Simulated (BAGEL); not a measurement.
# C3H5N (propanenitrile): HF/STO-3G (density fitting with cc-pvqz-jkfit)

Aim: the vertical singlet–triplet gap of C3H5N (propanenitrile) at HF/STO-3G (density fitting with cc-pvqz-jkfit), from 2 runs. 

The calculation is run with BAGEL 1.2.2.

**1. The system as given**

C3H5N has 9 atoms, charge 0, and is taken as a singlet. SMILES: `CCC#N`. The shape is that of a PBE0-D4/def2-TZVP optimisation.

Bond lengths: C1–C2 1.526 Å, C2–C3 1.455 Å, C3–N4 1.150 Å, C1–H5 1.091 Å, C1–H6 1.091 Å, C1–H7 1.091 Å, C2–H8 1.094 Å, C2–H9 1.094 Å. Some angles: C1–C2–C3 112.4°, C2–C3–N4 179.0°, C1–C2–H8 110.8°, C1–C2–H9 110.8°, C3–C2–H8 108.0°, C3–C2–H9 108.0°, C2–C1–H5 110.9°, C2–C1–H6 109.9°, C2–C1–H7 110.9°, H8–C2–H9 106.7°.

**2. The energy at HF/STO-3G (density fitting with cc-pvqz-jkfit)**

File job.json:

```json
{ "bagel" : [

{
  "title" : "molecule",
  "basis" : "sto-3g",
  "df_basis" : "cc-pvqz-jkfit",
  "angstrom" : true,
  "geometry" : [
    { "atom" : "C", "xyz" : [      -0.406530,       0.827960,      -0.438170 ] },
    { "atom" : "C", "xyz" : [      -0.117130,      -0.318420,       0.526230 ] },
    { "atom" : "C", "xyz" : [       0.980750,      -1.159530,       0.075140 ] },
    { "atom" : "N", "xyz" : [       1.850440,      -1.812720,      -0.296990 ] },
    { "atom" : "H", "xyz" : [      -0.677880,       0.448780,      -1.424000 ] },
    { "atom" : "H", "xyz" : [      -1.233850,       1.430130,      -0.060230 ] },
    { "atom" : "H", "xyz" : [       0.466080,       1.472300,      -0.550620 ] },
    { "atom" : "H", "xyz" : [      -0.999220,      -0.953050,       0.650040 ] },
    { "atom" : "H", "xyz" : [       0.137320,       0.064530,       1.518590 ] }
  ]
},

{ "title" : "hf" },

{ "title" : "print", "file" : "orbitals.molden", "orbitals" : true }

]}
```

Started as:

```bash
$ BAGEL_NUM_THREADS=1 BAGEL job.json > job.out
```

Log:

```text
* using 1 threads per process

  ===============================================================
  ===============================================================

  *** Geometry ***

  { "atom" : "C", "xyz" : [     -0.768230,      1.564618,     -0.828021 ] },
  { "atom" : "C", "xyz" : [     -0.221344,     -0.601727,      0.994431 ] },
  { "atom" : "C", "xyz" : [      1.853349,     -2.191194,      0.141994 ] },
  { "atom" : "N", "xyz" : [      3.496825,     -3.425544,     -0.561230 ] },
  { "atom" : "H", "xyz" : [     -1.281008,      0.848071,     -2.690970 ] },
  { "atom" : "H", "xyz" : [     -2.331639,      2.702554,     -0.113818 ] },
  { "atom" : "H", "xyz" : [      0.880764,      2.782244,     -1.040521 ] },
  { "atom" : "H", "xyz" : [     -1.888252,     -1.801003,      1.228398 ] },
  { "atom" : "H", "xyz" : [      0.259497,      0.121944,      2.869719 ] },

  Number of auxiliary basis functions:      679

  Since a DF basis is specified, we compute 2- and 3-index integrals:
    o Being stored without compression. Storage requirement is 0.003 GB

  Number of basis functions:       25
  Number of electrons      :       30

    * METHOD: MOLECULE                             0.32

  *** RHF ***

  === Nuclear Repulsion ===
   103.3563791315

      * DIIS with orbital gradients will be used.

  === RHF iteration (sto-3g) ===
      0       -168.71999871          0.02913041           0.01
      1       -168.76240813          0.02616977           0.02
      2       -168.84935322          0.00170334           0.02
      3       -168.85033303          0.00038655           0.02
      4       -168.85038780          0.00011210           0.02
      5       -168.85039279          0.00001097           0.02
      6       -168.85039284          0.00000184           0.02
      7       -168.85039284          0.00000094           0.02
      8       -168.85039284          0.00000045           0.02
      9       -168.85039284          0.00000013           0.02
     10       -168.85039284          0.00000004           0.02
     11       -168.85039284          0.00000001           0.02
     12       -168.85039284          0.00000000           0.02
    * SCF iteration converged.

    * Permanent dipole moment:
           (    0.929524,    -0.740626,    -0.348237) a.u.

    * METHOD: HF                                   0.25

    * METHOD: PRINT                                0.00

  ===============================================================
```

Wall time 0.72 s (1 thread of Arm Neoverse V2, shared host).

**3. The triplet, same level**

File input.json:

```json
{ "bagel": [

{
  "title": "molecule",
  "basis": "sto-3g",
  "df_basis": "cc-pvqz-jkfit",
  "angstrom": true,
  "geometry": [
    { "atom": "C", "xyz": [   -0.406530,    0.827960,   -0.438170 ] },
    { "atom": "C", "xyz": [   -0.117130,   -0.318420,    0.526230 ] },
    { "atom": "C", "xyz": [    0.980750,   -1.159530,    0.075140 ] },
    { "atom": "N", "xyz": [    1.850440,   -1.812720,   -0.296990 ] },
    { "atom": "H", "xyz": [   -0.677880,    0.448780,   -1.424000 ] },
    { "atom": "H", "xyz": [   -1.233850,    1.430130,   -0.060230 ] },
    { "atom": "H", "xyz": [    0.466080,    1.472300,   -0.550620 ] },
    { "atom": "H", "xyz": [   -0.999220,   -0.953050,    0.650040 ] },
    { "atom": "H", "xyz": [    0.137320,    0.064530,    1.518590 ] }
  ]
},
{
  "title": "uhf",
  "nopen": 2
},
{
  "title": "print",
  "file": "orbitals.molden",
  "orbitals": true
}

]}
```

Started as:

```bash
$ BAGEL_NUM_THREADS=1 BAGEL input.json > input.out
```

Log:

```text
* using 1 threads per process

  ===============================================================
  ===============================================================

  *** Geometry ***

  { "atom" : "C", "xyz" : [     -0.768230,      1.564618,     -0.828021 ] },
  { "atom" : "C", "xyz" : [     -0.221344,     -0.601727,      0.994431 ] },
  { "atom" : "C", "xyz" : [      1.853349,     -2.191194,      0.141994 ] },
  { "atom" : "N", "xyz" : [      3.496825,     -3.425544,     -0.561230 ] },
  { "atom" : "H", "xyz" : [     -1.281008,      0.848071,     -2.690970 ] },
  { "atom" : "H", "xyz" : [     -2.331639,      2.702554,     -0.113818 ] },
  { "atom" : "H", "xyz" : [      0.880764,      2.782244,     -1.040521 ] },
  { "atom" : "H", "xyz" : [     -1.888252,     -1.801003,      1.228398 ] },
  { "atom" : "H", "xyz" : [      0.259497,      0.121944,      2.869719 ] },

  Number of auxiliary basis functions:      679

  Since a DF basis is specified, we compute 2- and 3-index integrals:
    o Being stored without compression. Storage requirement is 0.003 GB

  Number of basis functions:       25
  Number of electrons      :       30

    * METHOD: MOLECULE                             0.32

  *** Open-shell HF ***

  === Nuclear Repulsion ===
   103.3563791315

      * DIIS with orbital gradients will be used.

  === UHF iteration (sto-3g) ===
      0       -168.44790006          0.04724395           0.03
      1       -168.58097294          0.01900258           0.03
      2       -168.60699461          0.00705772           0.03
      3       -168.61052680          0.00235568           0.03
      4       -168.61145341          0.00040684           0.03
      5       -168.61149580          0.00023264           0.03
      6       -168.61151818          0.00018093           0.03
      7       -168.61153766          0.00013701           0.03
      8       -168.61156221          0.00005507           0.03
      9       -168.61156766          0.00001892           0.03
[... 29 lines of this table left out ...]
     39       -168.61156891          0.00000004           0.03
     40       -168.61156891          0.00000003           0.03
     41       -168.61156891          0.00000001           0.03
     42       -168.61156891          0.00000001           0.03
    * SCF iteration converged.

    * S^2 (UHF) is 2.0125

    * Permanent dipole moment:
           (    0.798703,    -0.620611,    -0.317776) a.u.

    * METHOD: UHF                                  1.44

    * METHOD: PRINT                                0.00

  ===============================================================
```

It took 1.9 s on 1 thread of Arm Neoverse V2, shared host.

**4. Outcome**

Level: HF/STO-3G (density fitting with cc-pvqz-jkfit).

```
                                        quantity          value
                           singlet: total energy  -168.85039 Eh
                          singlet: dipole moment         3.15 D
                            singlet: HOMO energy      -10.94 eV
                            singlet: LUMO energy        9.87 eV
                          singlet: HOMO–LUMO gap       20.81 eV
                           triplet: total energy  -168.61157 Eh
                          triplet: dipole moment         2.69 D
                                   triplet: ⟨S²⟩          2.013
vertical energy of the triplet above the singlet       6.499 eV
```

**Reading.** At this shape the triplet lies 6.50 eV (150 kcal/mol) above the singlet. In a minimal basis such a difference can be off by several eV, whatever the method.
